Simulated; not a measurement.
Nudged elastic band run: AlBFH$_{3}$

Input:

```yaml
crystal:
  periodic: [false, false, false]
  atoms:
    - { symbol: F, position_ang: [-0.474107, -2.085938, -0.11333] }
    - { symbol: B, position_ang: [-0.699278, -0.801846, -0.383424] }
    - { symbol: Al, position_ang: [0.640908, 0.733841, 0.32583] }
    - { symbol: H, position_ang: [-1.701491, -0.589315, -1.046776] }
    - { symbol: H, position_ang: [1.876076, 1.223281, -0.554592] }
    - { symbol: H, position_ang: [0.399992, 1.455977, 1.726093] }
basis:
  gaussian: { orbitals: def2-SVP }
hamiltonian:
  xc: b3lyp
neb:
  order_check: false
  images: 9
  f_tol: 0.05
  max_iterations: 60
  final_atoms:
    - { symbol: F, position_ang: [-1.73213072, -0.61340883, -1.08262582] }
    - { symbol: B, position_ang: [-0.65042366, -0.85906025, -0.345934] }
    - { symbol: Al, position_ang: [0.6275317, 0.7499811, 0.31496726] }
    - { symbol: H, position_ang: [-0.46468957, -2.03823047, -0.0930493] }
    - { symbol: H, position_ang: [1.87646794, 1.22391754, -0.55450027] }
    - { symbol: H, position_ang: [0.38534431, 1.47280091, 1.71494314] }
  initial_path:
    images:
      - { positions_ang: [[-0.474107, -2.085938, -0.11333], [-0.699278, -0.801846, -0.383424], [0.640908, 0.733841, 0.32583], [-1.701491, -0.589315, -1.046776], [1.876076, 1.223281, -0.554592], [0.399992, 1.455977, 1.726093]] }
      - { positions_ang: [[-0.46328892, -2.10205129, -0.101518], [-0.69883249, -0.79052136, -0.3864264], [0.62443579, 0.72984582, 0.31959222], [-1.67616881, -0.55951628, -1.03692169], [1.8672573, 1.212971, -0.56722001], [0.38869712, 1.44527211, 1.72629488]] }
      - { positions_ang: [[-0.45247083, -2.11816459, -0.08970601], [-0.69838697, -0.77919672, -0.3894288], [0.60796358, 0.72585064, 0.31335444], [-1.65084661, -0.52971757, -1.02706737], [1.8584386, 1.202661, -0.57984802], [0.37740224, 1.43456723, 1.72649677]] }
      - { positions_ang: [[-0.44165275, -2.13427788, -0.07789401], [-0.69794146, -0.76787208, -0.39243119], [0.59149137, 0.72185547, 0.30711665], [-1.62552442, -0.49991885, -1.01721306], [1.84961989, 1.192351, -0.59247604], [0.36610737, 1.42386234, 1.72669865]] }
      - { positions_ang: [[-0.43083467, -2.15039117, -0.06608202], [-0.69749594, -0.75654744, -0.39543359], [0.57501915, 0.71786029, 0.30087887], [-1.60020223, -0.47012013, -1.00735875], [1.84080119, 1.182041, -0.60510405], [0.35481249, 1.41315746, 1.72690053]] }
      - { positions_ang: [[-0.42001658, -2.16650447, -0.05427002], [-0.69705043, -0.7452228, -0.39843599], [0.55854694, 0.71386511, 0.29464109], [-1.57488003, -0.44032142, -0.99750444], [1.83198249, 1.171731, -0.61773206], [0.34351761, 1.40245257, 1.72710242]] }
      - { positions_ang: [[-0.68243941, -1.85588534, -0.25994118], [-0.68772508, -0.76799029, -0.38793559], [0.57234389, 0.72108831, 0.29870632], [-1.35284194, -0.75990323, -0.81661341], [1.84087958, 1.18216831, -0.6050857], [0.35188295, 1.41652224, 1.72467056]] }
      - { positions_ang: [[-0.94486224, -1.54526621, -0.46561234], [-0.67839972, -0.79075778, -0.37743519], [0.58614085, 0.72831151, 0.30277156], [-1.13080385, -1.07948504, -0.63572238], [1.84977667, 1.19260562, -0.59243935], [0.36024829, 1.43059191, 1.72223871]] }
      - { positions_ang: [[-1.20728507, -1.23464708, -0.6712835], [-0.66907437, -0.81352527, -0.3669348], [0.5999378, 0.7355347, 0.30683679], [-0.90876575, -1.39906685, -0.45483135], [1.85867376, 1.20304293, -0.57979299], [0.36861363, 1.44466158, 1.71980685]] }
      - { positions_ang: [[-1.46970789, -0.92402796, -0.87695466], [-0.65974901, -0.83629276, -0.3564344], [0.61373475, 0.7427579, 0.31090202], [-0.68672766, -1.71864866, -0.27394032], [1.86757085, 1.21348023, -0.56714663], [0.37697897, 1.45873124, 1.71737499]] }
      - { positions_ang: [[-1.73213072, -0.61340883, -1.08262582], [-0.65042366, -0.85906025, -0.345934], [0.6275317, 0.7499811, 0.31496726], [-0.46468957, -2.03823047, -0.0930493], [1.87646794, 1.22391754, -0.55450027], [0.38534431, 1.47280091, 1.71494314]] }
```

Launched with:

```bash
$ dft run input.yaml --threads 1 --pin off --max-ram 2048MiB --backend cpu --events-out ev --progress --plain --runs-dir out
```

Output, in part (warnings, iteration lines, the closing report on the highest movable image, with atoms numbered from 0):

```
NEB end point (image 0): max|allowed force component| = 1.062e-2 eV/Å (the criterion of neb.relax_end_points is 1.000e-2)
NEB end point (image 10): max|allowed force component| = 7.682e-3 eV/Å (the criterion of neb.relax_end_points is 1.000e-2)
NEB iter   1: max|band force component| = 2.203e2 eV/Å  barrier→ = 97.8311 eV  barrier← = 97.8311 eV  Δτ_max = 0.2000 Å  (240 SCF iters)
NEB iter   2: max|band force component| = 1.964e2 eV/Å  barrier→ = 83.9025 eV  barrier← = 83.9025 eV  Δτ_max = 0.2000 Å  (231 SCF iters)
NEB iter   3: max|band force component| = 1.590e2 eV/Å  barrier→ = 69.6926 eV  barrier← = 69.6926 eV  Δτ_max = 0.1991 Å  (245 SCF iters)
NEB iter   4: max|band force component| = 1.151e2 eV/Å  barrier→ = 51.4109 eV  barrier← = 51.4109 eV  Δτ_max = 0.1997 Å  (255 SCF iters)
NEB iter   5: max|band force component| = 1.082e2 eV/Å  barrier→ = 39.4377 eV  barrier← = 39.4377 eV  Δτ_max = 0.1995 Å  (262 SCF iters)
NEB iter   6: max|band force component| = 4.940e1 eV/Å  barrier→ = 26.3983 eV  barrier← = 26.3983 eV  Δτ_max = 0.1982 Å  (275 SCF iters)
NEB iter   7: max|band force component| = 2.588e1 eV/Å  barrier→ = 17.6152 eV  barrier← = 17.6152 eV  Δτ_max = 0.1947 Å  (263 SCF iters)
NEB iter   8: max|band force component| = 3.582e1 eV/Å  barrier→ = 15.6019 eV  barrier← = 15.6019 eV  Δτ_max = 0.0987 Å  (260 SCF iters)
NEB iter   9: max|band force component| = 2.121e1 eV/Å  barrier→ = 12.2262 eV  barrier← = 12.2262 eV  Δτ_max = 0.0988 Å  (242 SCF iters)
NEB iter  10: max|band force component| = 1.096e1 eV/Å  barrier→ = 9.4044 eV  barrier← = 9.4044 eV  Δτ_max = 0.2000 Å  (239 SCF iters)
NEB iter  11: max|band force component| = 7.137e0 eV/Å  barrier→ = 7.7382 eV  barrier← = 7.7382 eV  Δτ_max = 0.1961 Å  (244 SCF iters)
NEB iter  12: max|band force component| = 5.289e0 eV/Å  barrier→ = 6.6990 eV  barrier← = 6.6990 eV  Δτ_max = 0.2000 Å  (252 SCF iters)
NEB iter  13: max|band force component| = 4.213e0 eV/Å  barrier→ = 6.0051 eV  barrier← = 6.0051 eV  Δτ_max = 0.2000 Å  (248 SCF iters)
NEB iter  14: max|band force component| = 6.616e0 eV/Å  barrier→ = 4.7708 eV  barrier← = 4.7708 eV  Δτ_max = 0.1014 Å  (249 SCF iters)
NEB iter  15: max|band force component| = 6.502e0 eV/Å  barrier→ = 3.7872 eV  barrier← = 3.7872 eV  Δτ_max = 0.1011 Å  (216 SCF iters)
NEB iter  16: max|band force component| = 5.124e0 eV/Å  barrier→ = 2.7789 eV  barrier← = 2.7789 eV  Δτ_max = 0.2000 Å  (215 SCF iters)
NEB iter  17: max|band force component| = 3.686e0 eV/Å  barrier→ = 1.2338 eV  barrier← = 1.2338 eV  Δτ_max = 0.2000 Å  (214 SCF iters)
NEB iter  18: max|band force component| = 3.008e0 eV/Å  barrier→ = 0.4840 eV  barrier← = 0.4840 eV  Δτ_max = 0.2000 Å  (215 SCF iters)
NEB iter  19: max|band force component| = 1.126e0 eV/Å  barrier→ = 0.1503 eV  barrier← = 0.1503 eV  Δτ_max = 0.1960 Å  (226 SCF iters)
NEB iter  20: max|band force component| = 4.968e-1 eV/Å  barrier→ = 0.0620 eV  barrier← = 0.0620 eV  CI = image 8  Δτ_max = 0.1868 Å  (222 SCF iters)
NEB iter  21: max|band force component| = 5.914e-1 eV/Å  barrier→ = 0.0586 eV  barrier← = 0.0586 eV  CI = image 3  Δτ_max = 0.1990 Å  (206 SCF iters)
NEB iter  22: max|band force component| = 6.645e-1 eV/Å  barrier→ = 0.0592 eV  barrier← = 0.0592 eV  CI = image 3  Δτ_max = 0.1965 Å  (211 SCF iters)
NEB iter  23: max|band force component| = 7.077e-1 eV/Å  barrier→ = 0.0597 eV  barrier← = 0.0597 eV  CI = image 3  Δτ_max = 0.1971 Å  (212 SCF iters)
NEB iter  24: max|band force component| = 5.343e-1 eV/Å  barrier→ = 0.0599 eV  barrier← = 0.0599 eV  CI = image 3  Δτ_max = 0.1484 Å  (217 SCF iters)
NEB iter  25: max|band force component| = 3.138e-1 eV/Å  barrier→ = 0.0601 eV  barrier← = 0.0601 eV  CI = image 3  Δτ_max = 0.0241 Å  (211 SCF iters)
NEB iter  26: max|band force component| = 2.339e-1 eV/Å  barrier→ = 0.0602 eV  barrier← = 0.0602 eV  CI = image 3  Δτ_max = 0.0342 Å  (196 SCF iters)
NEB iter  27: max|band force component| = 2.085e-1 eV/Å  barrier→ = 0.0602 eV  barrier← = 0.0602 eV  CI = image 3  Δτ_max = 0.0427 Å  (200 SCF iters)
NEB iter  28: max|band force component| = 1.210e-1 eV/Å  barrier→ = 0.0602 eV  barrier← = 0.0602 eV  CI = image 3  Δτ_max = 0.0194 Å  (195 SCF iters)
NEB iter  29: max|band force component| = 4.553e-2 eV/Å  barrier→ = 0.0602 eV  barrier← = 0.0602 eV  CI = image 3  Δτ_max = 0.0000 Å  (390 SCF iters)
Total energy: -10034.84986695 eV, -368.7739307449 hartree
Atom 0 at    -0.271529    -1.851782    -1.022868 Å, force    -0.001519    -0.000212    -0.000374 eV/Å
Atom 1 at    -0.723953    -0.828227    -0.306628 Å, force     0.002151     0.001080     0.002329 eV/Å
Atom 2 at     0.642888     0.761463     0.287383 Å, force    -0.000182    -0.001037     0.000360 eV/Å
Atom 3 at    -1.910369    -0.873855    -0.035048 Å, force     0.000132    -0.000316    -0.001612 eV/Å
Atom 4 at     2.181730     0.734760    -0.121263 Å, force    -0.000413     0.000419    -0.000460 eV/Å
Atom 5 at     0.123334     1.993642     1.152225 Å, force    -0.000170     0.000067    -0.000243 eV/Å
Dipole moment:    -0.077910     0.019708     0.030594 e Å
```

It converged. A vibrational analysis at the climbing image gives one clearly imaginary mode, 108i cm⁻¹: a first-order saddle point.

Final band (atoms are numbered from 1 in the order of the input):

| image | path coordinate (Å) | energy (kJ/mol) | dihedral F1–B2–Al3–H5 (°) |
| --- | --- | --- | --- |
| 0 | 0.00 | 0.0 | 91 |
| 1 | 0.62 | 1.5 | 61 |
| 2 | 1.24 | 4.4 | 31 |
| 3 | 1.86 | 5.8 | 0 |
| 4 | 2.13 | 5.5 | -13 |
| 5 | 2.40 | 4.7 | -26 |
| 6 | 2.66 | 3.6 | -39 |
| 7 | 2.93 | 2.3 | -52 |
| 8 | 3.20 | 1.1 | -65 |
| 9 | 3.47 | 0.3 | -78 |
| 10 | 3.74 | 0.0 | -91 |

Time of the run: 6.1 min on 1 thread of Arm Neoverse V1, on a shared host, peak memory 0.11 GiB.
